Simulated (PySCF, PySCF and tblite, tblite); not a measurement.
# C3H7NO: a scan of pyramidal angle, part 2 of 4

PySCF and tblite. Atoms count from 0.

### 11 Shieldings, coordinate held at -20.5: PBE0/pcSseg-1 in tetrahydrofuran

The job: settings as JSON, then the geometry in Å.

```
{"job": {"kind": "nmr", "xc": "PBE0", "basis": "pcSseg-1", "solvent": "tetrahydrofuran", "every": 1, "pop": false}, "charge": 0, "multiplicity": 1}
C      1.876578     0.175404     0.336243
O      1.074540    -0.079153    -0.822049
N     -0.265781    -0.133425    -0.607147
C     -1.369093     0.631015    -0.215847
C     -1.267653    -0.862101     0.041008
H      1.749685    -0.613315     1.083675
H      1.630709     1.145137     0.778970
H      2.903433     0.182799    -0.019480
H     -2.009457     1.007784    -1.006387
H     -1.316557     1.284999     0.657202
H     -1.149570    -1.175536     1.080488
H     -1.835028    -1.560912    -0.564572
```

Output:

```text
coarse grid: 9752 points
cycle   1  E = -247.9779668320  dE =  7.546e-01  |g| = 3.834e-01  |ddm| = 3.003e+00
cycle   2  E = -247.9729611754  dE =  5.006e-03  |g| = 4.406e-01  |ddm| = 5.809e-01
cycle   3  E = -248.0055507930  dE = -3.259e-02  |g| = 8.342e-02  |ddm| = 3.177e-01
cycle   4  E = -248.0066834606  dE = -1.133e-03  |g| = 2.159e-02  |ddm| = 5.909e-02
cycle   5  E = -248.0067853983  dE = -1.019e-04  |g| = 4.888e-03  |ddm| = 1.899e-02
cycle   6  E = -248.0067910630  dE = -5.665e-06  |g| = 8.141e-04  |ddm| = 5.172e-03
final grid: 93432 points
cycle   7  E = -248.0464537834  dE = -1.669e-05  |g| = 1.066e-02  |ddm| = 1.799e-02
cycle   8  E = -248.0464291937  dE =  2.459e-05  |g| = 1.596e-02  |ddm| = 1.519e-02
cycle   9  E = -248.0464757502  dE = -4.656e-05  |g| = 1.192e-03  |ddm| = 9.016e-03
cycle  10  E = -248.0464760529  dE = -3.026e-07  |g| = 7.917e-05  |ddm| = 9.153e-04
cycle  11  E = -248.0464760542  dE = -1.287e-09  |g| = 2.120e-05  |ddm| = 8.827e-05
cycle  12  E = -248.0464760542  dE = -7.259e-11  |g| = 8.270e-06  |ddm| = 2.323e-05
converged SCF energy = -248.0464760542

GIAO shielding tensors (ppm)
atom      isotropic    diamagn.    paramagn.     s11        s22        s33       span
  0 C      129.319     246.556    -117.238     99.698    102.993    185.266     85.568
  1 O      266.520     392.765    -126.245    207.663    238.740    353.156    145.493
  2 N      140.514     318.142    -177.628     43.869    174.650    203.024    159.155
  3 C      162.599     251.853     -89.254    124.708    160.055    203.033     78.326
  4 C      162.589     251.897     -89.308    124.702    160.059    203.007     78.306
  5 H       28.430      29.974      -1.544     24.657     26.565     34.069      9.412
  6 H       28.428      29.983      -1.555     24.652     26.561     34.070      9.418
  7 H       28.073      28.725      -0.652     24.733     25.255     34.229      9.496
  8 H       29.495      29.210       0.285     22.869     26.544     39.071     16.202
  9 H       28.876      30.419      -1.544     23.668     27.093     35.867     12.199
 10 H       28.874      30.417      -1.543     23.666     27.091     35.866     12.200
 11 H       29.494      29.203       0.291     22.869     26.544     39.069     16.201
```

Wall time 6.3 s (1 thread of AMD EPYC 7B13, shared host); peak memory 0.63 GiB.

Key values: HOMO -5.95 eV, LUMO 1.58 eV; dipole 2.60 D.

### 12 Shieldings, coordinate held at 20.2: PBE0/pcSseg-1 in tetrahydrofuran

The job: settings as JSON, then the geometry in Å.

```
{"job": {"kind": "nmr", "xc": "PBE0", "basis": "pcSseg-1", "solvent": "tetrahydrofuran", "every": 1, "pop": false}, "charge": 0, "multiplicity": 1}
C      2.005855     0.177395     0.301610
O      1.033683    -0.062122    -0.703637
N     -0.240207    -0.057033    -0.176285
C     -1.453490     0.631081    -0.190755
C     -1.353148    -0.862284     0.066062
H      1.977310    -0.598736     1.070937
H      1.859760     1.156148     0.766019
H      2.962476     0.151837    -0.215743
H     -1.901782     0.941743    -1.135143
H     -1.647083     1.314316     0.632100
H     -1.474656    -1.252384     1.073234
H     -1.735825    -1.525214    -0.710723
```

Output:

```text
coarse grid: 9752 points
cycle   1  E = -247.9764705175  dE =  7.522e-01  |g| = 3.751e-01  |ddm| = 2.997e+00
cycle   2  E = -247.9690488164  dE =  7.422e-03  |g| = 4.488e-01  |ddm| = 5.862e-01
cycle   3  E = -248.0032143683  dE = -3.417e-02  |g| = 7.604e-02  |ddm| = 3.213e-01
cycle   4  E = -248.0041342512  dE = -9.199e-04  |g| = 2.432e-02  |ddm| = 5.692e-02
cycle   5  E = -248.0042663261  dE = -1.321e-04  |g| = 3.627e-03  |ddm| = 1.985e-02
cycle   6  E = -248.0042693042  dE = -2.978e-06  |g| = 1.169e-03  |ddm| = 4.597e-03
final grid: 93432 points
cycle   7  E = -248.0435907666  dE = -1.575e-05  |g| = 1.079e-02  |ddm| = 1.741e-02
cycle   8  E = -248.0435650518  dE =  2.571e-05  |g| = 1.625e-02  |ddm| = 1.612e-02
cycle   9  E = -248.0436133919  dE = -4.834e-05  |g| = 1.267e-03  |ddm| = 9.368e-03
cycle  10  E = -248.0436137358  dE = -3.439e-07  |g| = 7.303e-05  |ddm| = 9.461e-04
cycle  11  E = -248.0436137369  dE = -1.132e-09  |g| = 1.934e-05  |ddm| = 8.214e-05
cycle  12  E = -248.0436137370  dE = -7.242e-11  |g| = 7.724e-06  |ddm| = 2.497e-05
converged SCF energy = -248.0436137370

GIAO shielding tensors (ppm)
atom      isotropic    diamagn.    paramagn.     s11        s22        s33       span
  0 C      119.641     245.174    -125.533     84.735     91.693    182.494     97.759
  1 O      249.891     393.678    -143.787    183.204    196.822    369.647    186.443
  2 N      128.862     322.296    -193.434     48.907    142.966    194.714    145.807
  3 C      158.984     250.862     -91.878    118.211    159.399    199.341     81.130
  4 C      158.978     250.906     -91.928    118.191    159.399    199.345     81.155
  5 H       27.960      29.693      -1.734     24.112     26.433     33.334      9.222
  6 H       27.958      29.705      -1.747     24.109     26.431     33.335      9.227
  7 H       27.814      28.630      -0.817     24.660     24.766     34.015      9.355
  8 H       28.954      29.160      -0.206     23.759     26.570     36.533     12.774
  9 H       29.055      30.084      -1.030     22.425     26.827     37.912     15.486
 10 H       29.055      30.082      -1.027     22.427     26.828     37.911     15.484
 11 H       28.955      29.161      -0.207     23.760     26.572     36.532     12.772
```

Run time: 6.2 s. Hardware: 1 thread of AMD EPYC 7B13, shared host; peak memory 0.56 GiB.

In short: HOMO -5.88 eV, LUMO 1.50 eV; dipole 1.35 D.

### 13 Shieldings, coordinate held at 51.7: PBE0/pcSseg-1 in tetrahydrofuran

The job: settings as JSON, then the geometry in Å.

```
{"job": {"kind": "nmr", "xc": "PBE0", "basis": "pcSseg-1", "solvent": "tetrahydrofuran", "every": 1, "pop": false}, "charge": 0, "multiplicity": 1}
C      2.014784     0.163360     0.212006
O      0.803197    -0.036986    -0.471506
N     -0.293776     0.042634     0.440324
C     -1.482990     0.615179    -0.145704
C     -1.386845    -0.838430     0.102888
H      2.165932    -0.600661     0.979692
H      2.049763     1.153182     0.676311
H      2.788778     0.082859    -0.548573
H     -1.418922     0.958405    -1.169767
H     -2.056958     1.243012     0.520712
H     -1.889438    -1.276871     0.953343
H     -1.261593    -1.490388    -0.751229
```

Output:

```text
coarse grid: 9752 points
cycle   1  E = -248.0068747113  dE =  6.403e-01  |g| = 4.722e-01  |ddm| = 2.926e+00
cycle   2  E = -247.9724444083  dE =  3.443e-02  |g| = 6.601e-01  |ddm| = 6.928e-01
cycle   3  E = -248.0475181551  dE = -7.507e-02  |g| = 8.282e-02  |ddm| = 4.141e-01
cycle   4  E = -248.0487253910  dE = -1.207e-03  |g| = 2.541e-02  |ddm| = 6.761e-02
cycle   5  E = -248.0488722064  dE = -1.468e-04  |g| = 4.311e-03  |ddm| = 2.126e-02
cycle   6  E = -248.0488760086  dE = -3.802e-06  |g| = 1.536e-03  |ddm| = 4.877e-03
final grid: 93432 points
cycle   7  E = -248.0877488200  dE = -1.858e-05  |g| = 1.026e-02  |ddm| = 1.919e-02
cycle   8  E = -248.0877240593  dE =  2.476e-05  |g| = 1.572e-02  |ddm| = 1.448e-02
cycle   9  E = -248.0877693344  dE = -4.528e-05  |g| = 1.474e-03  |ddm| = 8.740e-03
cycle  10  E = -248.0877697970  dE = -4.626e-07  |g| = 1.013e-04  |ddm| = 1.027e-03
cycle  11  E = -248.0877697986  dE = -1.588e-09  |g| = 5.857e-05  |ddm| = 1.111e-04
cycle  12  E = -248.0877697992  dE = -6.133e-10  |g| = 1.943e-05  |ddm| = 5.076e-05
converged SCF energy = -248.0877697992

GIAO shielding tensors (ppm)
atom      isotropic    diamagn.    paramagn.     s11        s22        s33       span
  0 C      123.920     243.884    -119.965     93.545     96.525    181.690     88.145
  1 O      193.327     396.434    -203.108     81.364    104.368    394.249    312.885
  2 N      126.483     314.572    -188.089     26.244     26.845    326.361    300.117
  3 C      159.414     252.867     -93.454    109.487    169.504    199.249     89.762
  4 C      159.421     252.903     -93.482    109.592    169.503    199.169     89.577
  5 H       27.836      29.275      -1.439     23.556     26.309     33.643     10.087
  6 H       27.832      29.278      -1.447     23.558     26.297     33.640     10.081
  7 H       27.967      28.600      -0.633     24.616     24.945     34.341      9.724
  8 H       29.912      30.689      -0.777     25.470     27.916     36.350     10.880
  9 H       29.994      30.051      -0.057     24.138     26.110     39.735     15.597
 10 H       29.997      30.034      -0.036     24.130     26.107     39.755     15.625
 11 H       29.897      30.678      -0.781     25.469     27.891     36.331     10.863
```

Run time: 6.2 s. Hardware: 1 thread of AMD EPYC 7B13, shared host; peak memory 0.61 GiB.

Key values: HOMO -7.17 eV, LUMO 1.95 eV; dipole 0.56 D.

### 14 Couplings, coordinate held at -54.6: B3LYP/6-31G*+pcJ-1

The job: settings as JSON, then the geometry in Å.

```
{"job": {"kind": "j", "xc": "B3LYP", "basis": {"default": "6-31G*", "H": "pcJ-1", "N": "pcJ-1"}, "nuclei": ["H", "N"], "every": 1, "pop": false}, "charge": 0, "multiplicity": 1}
C      1.552986     0.168877     0.424645
O      1.013708    -0.097943    -0.840174
N     -0.390560    -0.236423    -1.147501
C     -1.174210     0.604818    -0.225817
C     -1.082589    -0.816703     0.017722
H      1.371001    -0.616930     1.166407
H      1.263891     1.140093     0.841514
H      2.621675     0.195267     0.214087
H     -2.081881     0.998574    -0.665477
H     -0.658074     1.317010     0.397489
H     -0.493168    -1.211322     0.829765
H     -1.924685    -1.444007    -0.245701
```

Output:

```text
coarse grid: 9752 points
cycle   1  E = -248.3410690142  dE =  6.396e-01  |g| = 5.851e-01  |ddm| = 2.875e+00
cycle   2  E = -248.2476264029  dE =  9.344e-02  |g| = 9.201e-01  |ddm| = 1.203e+00
cycle   3  E = -248.4069376122  dE = -1.593e-01  |g| = 1.180e-01  |ddm| = 7.908e-01
cycle   4  E = -248.4095477671  dE = -2.610e-03  |g| = 3.519e-02  |ddm| = 1.118e-01
cycle   5  E = -248.4098299382  dE = -2.822e-04  |g| = 9.405e-03  |ddm| = 3.583e-02
cycle   6  E = -248.4098454431  dE = -1.550e-05  |g| = 3.967e-03  |ddm| = 9.367e-03
cycle   7  E = -248.4098486210  dE = -3.178e-06  |g| = 6.865e-04  |ddm| = 3.009e-03
final grid: 93432 points
cycle   8  E = -248.3835292589  dE = -3.458e-05  |g| = 6.238e-03  |ddm| = 1.833e-02
cycle   9  E = -248.3835250950  dE =  4.164e-06  |g| = 7.618e-03  |ddm| = 1.053e-02
cycle  10  E = -248.3835386636  dE = -1.357e-05  |g| = 1.012e-03  |ddm| = 5.856e-03
cycle  11  E = -248.3835388638  dE = -2.002e-07  |g| = 2.734e-04  |ddm| = 1.095e-03
cycle  12  E = -248.3835388785  dE = -1.474e-08  |g| = 3.512e-05  |ddm| = 2.364e-04
cycle  13  E = -248.3835388787  dE = -1.664e-10  |g| = 1.953e-05  |ddm| = 3.780e-05
converged SCF energy = -248.3835388787

Indirect spin-spin couplings (Hz)
  i      j    bonds     total        FC       PSO       DSO        SD
  2 N    5 H    3     -1.777    -1.707    -0.213     0.096     0.047
  2 N    6 H    3     -1.743    -1.670    -0.215     0.095     0.046
  2 N    7 H    3     -6.069    -6.137    -0.118     0.237    -0.052
  2 N    8 H    2     -9.712    -9.625    -0.270     0.083     0.100
  2 N    9 H    2     -0.992    -0.830    -0.287     0.137    -0.012
  2 N   10 H    2     -0.978    -0.820    -0.285     0.136    -0.010
  2 N   11 H    2     -9.634    -9.548    -0.270     0.084     0.100
  5 H    6 H    2     -5.205    -4.658     1.798    -2.346         -
  5 H    7 H    2    -14.754   -14.196     1.844    -2.403         -
  5 H    8 H    5     -0.573    -0.113     1.174    -1.633         -
  5 H   11 H    5     -0.681    -0.385     0.710    -1.006         -
  6 H    7 H    2    -14.803   -14.245     1.844    -2.403         -
  6 H    8 H    5     -0.674    -0.382     0.701    -0.994         -
  6 H   11 H    5     -0.581    -0.120     1.181    -1.641         -
  7 H    8 H    5     -0.563    -0.045     1.249    -1.768         -
  7 H    9 H    5     -0.448    -0.087     0.747    -1.108         -
  7 H   10 H    5     -0.405    -0.049     0.735    -1.091         -
  7 H   11 H    5     -0.546    -0.028     1.247    -1.765         -
  8 H    9 H    2     -6.884    -6.218     2.071    -2.737         -
  8 H   10 H    3      7.222     8.156     2.028    -2.962         -
  8 H   11 H    3     10.496    10.604     0.337    -0.445         -
  9 H   10 H    3     10.752    10.933     0.308    -0.489         -
  9 H   11 H    3      7.159     8.093     2.026    -2.960         -
 10 H   11 H    2     -6.794    -6.126     2.073    -2.740         -
```

Run time: 9.2 s. Hardware: 1 thread of AMD EPYC 7B13, shared host; peak memory 0.74 GiB.

This run: HOMO -6.74 eV, LUMO 1.12 eV; dipole 2.93 D.

### 15 Couplings, coordinate held at -0.3: B3LYP/6-31G*+pcJ-1

The job: settings as JSON, then the geometry in Å.

```
{"job": {"kind": "j", "xc": "B3LYP", "basis": {"default": "6-31G*", "H": "pcJ-1", "N": "pcJ-1"}, "nuclei": ["H", "N"], "every": 1, "pop": false}, "charge": 0, "multiplicity": 1}
C      1.959257     0.178256     0.321527
O      1.065374    -0.072115    -0.764957
N     -0.245990    -0.097301    -0.397015
C     -1.420052     0.628063    -0.205774
C     -1.320206    -0.862596     0.052046
H      1.880204    -0.603643     1.081850
H      1.761937     1.154107     0.773918
H      2.954278     0.167648    -0.116910
H     -1.972571     0.974680    -1.077840
H     -1.500633     1.297426     0.652064
H     -1.333843    -1.211748     1.085850
H     -1.804161    -1.547912    -0.642135
```

Output:

```text
coarse grid: 9752 points
cycle   1  E = -248.3415579513  dE =  7.426e-01  |g| = 4.248e-01  |ddm| = 2.981e+00
cycle   2  E = -248.3164655015  dE =  2.509e-02  |g| = 5.660e-01  |ddm| = 9.360e-01
cycle   3  E = -248.3792601751  dE = -6.279e-02  |g| = 9.381e-02  |ddm| = 5.822e-01
cycle   4  E = -248.3808056043  dE = -1.545e-03  |g| = 3.217e-02  |ddm| = 8.578e-02
cycle   5  E = -248.3810458599  dE = -2.403e-04  |g| = 4.162e-03  |ddm| = 2.700e-02
cycle   6  E = -248.3810492378  dE = -3.378e-06  |g| = 1.419e-03  |ddm| = 4.236e-03
final grid: 93432 points
cycle   7  E = -248.3552552513  dE = -3.130e-05  |g| = 5.513e-03  |ddm| = 1.377e-02
cycle   8  E = -248.3552521518  dE =  3.099e-06  |g| = 6.646e-03  |ddm| = 9.407e-03
cycle   9  E = -248.3552625151  dE = -1.036e-05  |g| = 1.072e-03  |ddm| = 5.205e-03
cycle  10  E = -248.3552627310  dE = -2.158e-07  |g| = 2.090e-04  |ddm| = 1.069e-03
cycle  11  E = -248.3552627396  dE = -8.574e-09  |g| = 1.954e-05  |ddm| = 1.839e-04
cycle  12  E = -248.3552627396  dE = -7.179e-11  |g| = 6.020e-06  |ddm| = 2.301e-05
converged SCF energy = -248.3552627396

Indirect spin-spin couplings (Hz)
  i      j    bonds     total        FC       PSO       DSO        SD
  2 N    5 H    3     -1.501    -1.492    -0.005    -0.020     0.016
  2 N    6 H    3     -1.479    -1.470    -0.005    -0.020     0.017
  2 N    7 H    3    -11.245   -11.473     0.009     0.223    -0.005
  2 N    8 H    2     -0.707    -0.760    -0.069     0.109     0.014
  2 N    9 H    2      0.098     0.055    -0.076     0.110     0.010
  2 N   10 H    2      0.098     0.055    -0.077     0.110     0.010
  2 N   11 H    2     -0.721    -0.774    -0.069     0.108     0.014
  5 H    6 H    2     -8.359    -7.728     1.930    -2.561         -
  5 H    7 H    2    -12.086   -11.398     2.025    -2.712         -
  5 H    8 H    5     -0.453    -0.088     1.162    -1.527         -
  5 H    9 H    5     -0.174    -0.067     0.291    -0.398         -
  5 H   11 H    5     -0.375    -0.146     0.640    -0.870         -
  6 H    7 H    2    -12.015   -11.325     2.027    -2.717         -
  6 H    8 H    5     -0.373    -0.145     0.636    -0.864         -
  6 H   10 H    5     -0.175    -0.066     0.296    -0.405         -
  6 H   11 H    5     -0.453    -0.088     1.162    -1.527         -
  7 H    8 H    5     -0.491    -0.113     0.986    -1.364         -
  7 H    9 H    5     -0.478    -0.115     0.839    -1.201         -
  7 H   10 H    5     -0.476    -0.114     0.838    -1.200         -
  7 H   11 H    5     -0.488    -0.110     0.986    -1.364         -
  8 H    9 H    2      7.764     8.523     2.095    -2.854         -
  8 H   10 H    3     -0.874    -0.053     1.984    -2.805         -
  8 H   11 H    3      1.752     1.884     0.349    -0.481         -
  9 H   10 H    3      1.883     2.002     0.279    -0.398         -
  9 H   11 H    3     -0.867    -0.045     1.985    -2.807         -
 10 H   11 H    2      7.779     8.539     2.095    -2.855         -
```

Run time: 8.6 s. Hardware: 1 thread of AMD EPYC 7B13, shared host; peak memory 0.74 GiB.

This run: HOMO -5.34 eV, LUMO 1.24 eV; dipole 1.46 D.

### 16 Couplings, coordinate held at 57.3: B3LYP/6-31G*+pcJ-1

The job: settings as JSON, then the geometry in Å.

```
{"job": {"kind": "j", "xc": "B3LYP", "basis": {"default": "6-31G*", "H": "pcJ-1", "N": "pcJ-1"}, "nuclei": ["H", "N"], "every": 1, "pop": false}, "charge": 0, "multiplicity": 1}
C      1.986267     0.154458     0.174496
O      0.713376    -0.031201    -0.388400
N     -0.328586     0.073921     0.629148
C     -1.466281     0.604199    -0.136569
C     -1.371383    -0.821324     0.107204
H      2.202593    -0.606430     0.930362
H      2.081878     1.147033     0.624767
H      2.683062     0.057551    -0.656083
H     -1.233556     0.992708    -1.117404
H     -2.164930     1.194382     0.441560
H     -2.001017    -1.271511     0.863142
H     -1.068531    -1.479040    -0.694549
```

Output:

```text
coarse grid: 9752 points
cycle   1  E = -248.3678578290  dE =  5.908e-01  |g| = 5.561e-01  |ddm| = 2.852e+00
cycle   2  E = -248.2700391650  dE =  9.782e-02  |g| = 9.161e-01  |ddm| = 1.080e+00
cycle   3  E = -248.4271110753  dE = -1.571e-01  |g| = 1.148e-01  |ddm| = 7.054e-01
cycle   4  E = -248.4295648023  dE = -2.454e-03  |g| = 4.001e-02  |ddm| = 1.094e-01
cycle   5  E = -248.4299247588  dE = -3.600e-04  |g| = 8.100e-03  |ddm| = 3.610e-02
cycle   6  E = -248.4299336755  dE = -8.917e-06  |g| = 4.673e-03  |ddm| = 9.218e-03
cycle   7  E = -248.4299382260  dE = -4.550e-06  |g| = 4.431e-04  |ddm| = 3.205e-03
final grid: 93432 points
cycle   8  E = -248.4036016064  dE = -3.341e-05  |g| = 6.044e-03  |ddm| = 1.621e-02
cycle   9  E = -248.4035988791  dE =  2.727e-06  |g| = 6.986e-03  |ddm| = 1.011e-02
cycle  10  E = -248.4036106877  dE = -1.181e-05  |g| = 9.660e-04  |ddm| = 5.365e-03
cycle  11  E = -248.4036108526  dE = -1.649e-07  |g| = 2.751e-04  |ddm| = 8.931e-04
cycle  12  E = -248.4036108652  dE = -1.259e-08  |g| = 9.430e-05  |ddm| = 2.055e-04
cycle  13  E = -248.4036108670  dE = -1.752e-09  |g| = 1.390e-05  |ddm| = 6.932e-05
cycle  14  E = -248.4036108670  dE = -3.769e-11  |g| = 2.786e-06  |ddm| = 1.148e-05
converged SCF energy = -248.4036108670

Indirect spin-spin couplings (Hz)
  i      j    bonds     total        FC       PSO       DSO        SD
  2 N    5 H    3     -1.762    -1.775     0.013    -0.040     0.040
  2 N    6 H    3     -1.770    -1.783     0.013    -0.040     0.040
  2 N    7 H    3     -9.902    -9.994    -0.102     0.222    -0.028
  2 N    8 H    2     -1.018    -0.859    -0.299     0.131     0.010
  2 N    9 H    2     -9.356    -9.257    -0.271     0.092     0.079
  2 N   10 H    2     -9.365    -9.265    -0.270     0.092     0.079
  2 N   11 H    2     -1.020    -0.861    -0.299     0.130     0.010
  5 H    6 H    2     -7.924    -7.302     1.923    -2.545         -
  5 H    7 H    2    -12.278   -11.592     2.011    -2.697         -
  5 H    8 H    5     -0.579    -0.134     1.156    -1.600         -
  5 H    9 H    5     -0.371    -0.060     1.039    -1.350         -
  5 H   11 H    5     -0.163     0.006     0.339    -0.508         -
  6 H    7 H    2    -12.264   -11.577     2.012    -2.698         -
  6 H    8 H    5     -0.158     0.008     0.330    -0.495         -
  6 H   10 H    5     -0.374    -0.062     1.041    -1.352         -
  6 H   11 H    5     -0.579    -0.135     1.156    -1.601         -
  8 H    9 H    2     -4.390    -3.598     2.194    -2.986         -
  8 H   10 H    3      7.176     8.129     2.081    -3.034         -
  8 H   11 H    3     11.178    11.285     0.289    -0.397         -
  9 H   10 H    3      9.981    10.120     0.386    -0.524         -
  9 H   11 H    3      7.186     8.139     2.081    -3.034         -
 10 H   11 H    2     -4.379    -3.586     2.194    -2.988         -
```

Run time: 9.1 s. Hardware: 1 thread of AMD EPYC 7B13, shared host; peak memory 0.74 GiB.

In short: HOMO -6.66 eV, LUMO 1.75 eV; dipole 0.58 D.

(Part 2 of 4 ends here.)
